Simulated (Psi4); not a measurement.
# B3LYP/aug-cc-pVDZ run of CH3NS (thioformamide)

Aim: the energy change on altering one bond length of CH3NS (thioformamide) at B3LYP/aug-cc-pVDZ, from 2 runs. 

The calculation is run with Psi4 1.11.

1 further run of the same task is left out (set aside as unsound or not needed).

**1. The molecule**

The species is CH3NS (6 atoms), meant as a singlet with charge 0. As SMILES, `NC=S`. The coordinates come from a PBE0-D4/def2-TZVP relaxation. This is one conformer, not always the lowest.

Bond lengths: N1–C2 1.334 Å, C2–S3 1.630 Å, N1–H4 1.007 Å, N1–H5 1.005 Å, C2–H6 1.092 Å. Angles: N1–C2–S3 126.0°, N1–C2–H6 112.7°, S3–C2–H6 121.3°, C2–N1–H4 119.2°, C2–N1–H5 121.6°, H4–N1–H5 119.2°.

**2. Energy and forces at B3LYP/aug-cc-pVDZ**

Input file ch3ns_ase.py:

```python
import numpy as np
from ase.calculators.psi4 import Psi4
from ase import Atoms

atoms = Atoms(['N', 'C', 'S', 'H', 'H', 'H'], positions=[
    [-0.636300, -0.048520, -0.353380],
    [0.513110, 0.141070, 0.297200],
    [1.569440, -1.020450, 0.735440],
    [-0.905950, -0.983900, -0.612500],
    [-1.239950, 0.718840, -0.591650],
    [0.699650, 1.192950, 0.524900],
])
calc = Psi4(atoms=atoms, method='b3lyp', basis='aug-cc-pVDZ', memory='2200MB', num_threads=1, charge=0, multiplicity=1, label='psi4-calc')
calc.psi4.set_options({'puream': True, 'e_convergence': 1e-09, 'd_convergence': 1e-08, 'scf_type': 'pk', 'dft_radial_points': 99, 'dft_spherical_points': 590})
atoms.calc = calc

forces = atoms.get_forces()
print(f'energy: {atoms.get_potential_energy():.6f} eV')
print('forces / eV A^-1')
print(np.round(forces, 5))
```

Started as:

```sh
python ch3ns_ase.py
```

psi4-calc.dat:

```text
[...]
  Running in c1 symmetry.
[...]
  Nuclear repulsion =   95.091829902267335
[...]
  Multiplicity = 1
[...]
  Nalpha       = 16
  Nbeta        = 16
[...]
    Number of basis functions: 100
[...]
   @RKS iter   1:  -492.54728934909537   -1.08719e-02   8.36799e-03 DIIS/ADIIS
[...]
   @RKS iter  12:  -492.88879518454758   -9.66338e-13   1.62439e-09 DIIS
[...]
    Orbital Energies [Eh]
    ---------------------
    Doubly Occupied:
       1A    -88.844468     2A    -14.390844     3A    -10.283359
       4A     -7.907366     5A     -5.870919     6A     -5.867627
       7A     -5.862244     8A     -0.970140     9A     -0.763139
      10A     -0.628803    11A     -0.576120    12A     -0.484897
      13A     -0.396379    14A     -0.379111    15A     -0.250882
      16A     -0.223448
[...]
  @RKS Final Energy:  -492.88879518454758
   => Energetics <=
    Nuclear Repulsion Energy =             95.0918299022673352
    One-Electron Energy =                -866.0218559441207162
    Two-Electron Energy =                 309.6209301988472475
    DFT Exchange-Correlation Energy =     -31.5796993415414775
    Empirical Dispersion Energy =           0.0000000000000000
    VV10 Nonlocal Energy =                  0.0000000000000000
    Total Energy =                       -492.8887951845475754
[...]
 Multipole Moments:
 ------------------------------------------------------------------------------------
     Multipole            Electronic (a.u.)      Nuclear  (a.u.)        Total (a.u.)
 ------------------------------------------------------------------------------------
 L = 1.  Multiply by 2.5417464519 to convert [e a0] to [Debye]
 Dipole X            :          2.0766240           -3.4496468           -1.3730228
 Dipole Y            :         -1.4612411            2.2693041            0.8080629
 Dipole Z            :          0.9598204           -1.6134354           -0.6536150
 Magnitude           :                                                    1.7220249
[...]
  -Total Gradient:
     Atom            X                  Y                   Z
    ------   -----------------  -----------------  -----------------
       1        0.006555673115     0.001286067467     0.003736262421
       2        0.001317934152    -0.010227497082    -0.000506870245
       3       -0.012069348162     0.012703042737    -0.005075823929
       4        0.001948566089     0.003942722814     0.001538249084
       5        0.003166958476    -0.003367189121     0.001325248139
       6       -0.000922942586    -0.004337729215    -0.001018860495
[...]
```

The script printed:

```text
energy: -13412.187273 eV
forces / eV A^-1
[[-0.33711 -0.06613 -0.19213]
 [-0.06777  0.52592  0.02606]
 [ 0.62063 -0.65322  0.26101]
 [-0.1002  -0.20274 -0.0791 ]
 [-0.16285  0.17315 -0.06815]
 [ 0.04746  0.22306  0.05239]]
```

Run time: 31 s. Hardware: 1 thread of AMD EPYC 7R43 (Zen 3), shared host; peak memory 1 GiB.

**3. The distorted shape, same level**

Input file ch3ns.json:

```json
{
  "schema_name": "qcschema_input",
  "schema_version": 1,
  "molecule": {
    "schema_name": "qcschema_molecule",
    "schema_version": 2,
    "symbols": ["N", "C", "S", "H", "H", "H"],
    "geometry": [-2.28839976, -0.27081476, -1.28246263, 0.96963737, 0.26658366, 0.5616266, 2.96581177, -1.92837102, 1.38978018, -2.7979644, -2.03842678, -1.77212847, -3.42913293, 1.17928548, -1.73272768, 1.32214688, 2.25434878, 0.99191724],
    "molecular_charge": 0,
    "molecular_multiplicity": 1,
    "fix_symmetry": "c1",
    "fix_com": true,
    "fix_orientation": true
  },
  "driver": "gradient",
  "model": {
    "method": "b3lyp",
    "basis": "aug-cc-pVDZ"
  },
  "keywords": {
    "reference": "rks",
    "puream": true,
    "e_convergence": 1e-09,
    "d_convergence": 1e-08,
    "scf_type": "pk",
    "dft_radial_points": 99,
    "dft_spherical_points": 590
  }
}
```

Started as:

```sh
psi4 --qcschema ch3ns.json -n 1 --memory 2200MB
```

stdout:

```text
[...]
  Running in c1 symmetry.
[...]
  Nuclear repulsion =   83.310066218943334
[...]
  Multiplicity = 1
[...]
  Nalpha       = 16
  Nbeta        = 16
[...]
    Number of basis functions: 100
[...]
   @RKS iter   1:  -492.20904279807405   -1.97457e-01   1.04442e-02 ADIIS/DIIS
[...]
   @RKS iter  14:  -492.77214061043600   -3.41061e-13   1.28911e-09 DIIS
[...]
    Orbital Energies [Eh]
    ---------------------
    Doubly Occupied:
       1A    -88.909361     2A    -14.339657     3A    -10.328891
       4A     -7.969908     5A     -5.932519     6A     -5.931269
       7A     -5.925142     8A     -0.829313     9A     -0.799596
      10A     -0.599919    11A     -0.489682    12A     -0.435347
      13A     -0.395223    14A     -0.340301    15A     -0.264585
      16A     -0.241995
[...]
  @RKS Final Energy:  -492.77214061043600
   => Energetics <=
    Nuclear Repulsion Energy =             83.3100662189433336
    One-Electron Energy =                -842.2765047799239255
    Two-Electron Energy =                 297.5977504798159430
    DFT Exchange-Correlation Energy =     -31.4034525292713838
    Empirical Dispersion Energy =           0.0000000000000000
    VV10 Nonlocal Energy =                  0.0000000000000000
    Total Energy =                       -492.7721406104359971
[...]
 Multipole Moments:
 ------------------------------------------------------------------------------------
     Multipole            Electronic (a.u.)      Nuclear  (a.u.)        Total (a.u.)
 ------------------------------------------------------------------------------------
 L = 1.  Multiply by 2.5417464519 to convert [e a0] to [Debye]
 Dipole X            :        -32.4532703           32.3470638           -0.1062065
 Dipole Y            :         30.1642663          -29.7549302            0.4093361
 Dipole Z            :        -14.1252701           14.1160652           -0.0092050
 Magnitude           :                                                    0.4229901
[...]
  -Total Gradient:
     Atom            X                  Y                   Z
    ------   -----------------  -----------------  -----------------
       1       -0.077124568367    -0.012808512427    -0.043677510544
       2        0.040523884553     0.036641615396     0.026520458641
       3        0.027548457043    -0.016631274650     0.013061677600
       4       -0.005383224400     0.004876276273    -0.002353091516
       5       -0.001424322890    -0.007941840383    -0.001722073406
       6        0.015866408082    -0.004138608095     0.008173881759
[...]
```

The result, in JSON:

```text
{
 "driver": "gradient",
 "model": {
  "method": "b3lyp",
  "basis": "aug-cc-pVDZ"
 },
 "success": true,
 "return_result": [-0.07712456836656709, -0.012808512426732345, -0.04367751054431296, 0.040523884552881084, 0.03664161539578747, 0.026520458640905298, 0.0275484570429044, -0.01663127464984912, 0.013061677599589289, -0.005383224400386577, 0.004876276273466595, -0.0023530915159460514, -0.0014243228896011484, -0.007941840382586801, -0.0017220734056545284, 0.01586640808154125, -0.004138608095060808, 0.00817388175893044],
 "properties": {
  "calcinfo_nbasis": 100,
  "calcinfo_nmo": 100,
  "calcinfo_nalpha": 16,
  "calcinfo_nbeta": 16,
  "calcinfo_natom": 6,
  "nuclear_repulsion_energy": 83.31006621894333,
  "return_energy": -492.772140610436,
  "return_gradient": [-0.07712456836656709, -0.012808512426732345, -0.04367751054431296, 0.040523884552881084, 0.03664161539578747, 0.026520458640905298, 0.0275484570429044, -0.01663127464984912, 0.013061677599589289, -0.005383224400386577, 0.004876276273466595, -0.0023530915159460514, -0.0014243228896011484, -0.007941840382586801, -0.0017220734056545284, 0.01586640808154125, -0.004138608095060808, 0.00817388175893044],
  "scf_one_electron_energy": -842.2765047799239,
  "scf_two_electron_energy": 297.59775047981594,
  "scf_xc_energy": -31.403452529271384,
  "scf_dipole_moment": [-0.10620649407501048, 0.40933610006144505, -0.009204973187342702],
  "scf_total_energy": -492.772140610436,
  "scf_total_gradient": [-0.07712456836656709, -0.012808512426732345, -0.04367751054431296, 0.040523884552881084, 0.03664161539578747, 0.026520458640905298, 0.0275484570429044, -0.01663127464984912, 0.013061677599589289, -0.005383224400386577, 0.004876276273466595, -0.0023530915159460514, -0.0014243228896011484, -0.007941840382586801, -0.0017220734056545284, 0.01586640808154125, -0.004138608095060808, 0.00817388175893044],
  "scf_iterations": 14
 }
}
```

Wall time 32 s (1 thread of AMD EPYC 7R43 (Zen 3), shared host); peak memory 0.98 GiB.

**4. Summary of results**

At B3LYP/aug-cc-pVDZ:

```
                                                         quantity          value
                                        first shape: total energy  -492.88880 Eh
                                       first shape: dipole moment         4.38 D
                                         first shape: HOMO energy       -6.08 eV
                                         first shape: LUMO energy       -1.32 eV
                                       first shape: HOMO–LUMO gap        4.76 eV
                            first shape: largest force on an atom     0.938 eV/Å
                                    distorted shape: total energy  -492.77214 Eh
                                   distorted shape: dipole moment         1.08 D
                                     distorted shape: HOMO energy       -6.59 eV
                                     distorted shape: LUMO energy       -2.89 eV
                                   distorted shape: HOMO–LUMO gap        3.70 eV
                        distorted shape: largest force on an atom     4.605 eV/Å
energy change with the N1–C2 bond stretched from 1.334 to 2.001 Å       3.174 eV
```

What this shows: With the N1–C2 bond stretched from 1.334 to 2.001 Å the energy rises by 3.17 eV (73 kcal/mol). The first shape isn't relaxed at this level, so the change isn't measured from a minimum. A restricted reference can't describe the breaking bond well at this length. The largest force (first shape) is 0.94 eV/Å: the shape isn't a stationary point for this species at this level.
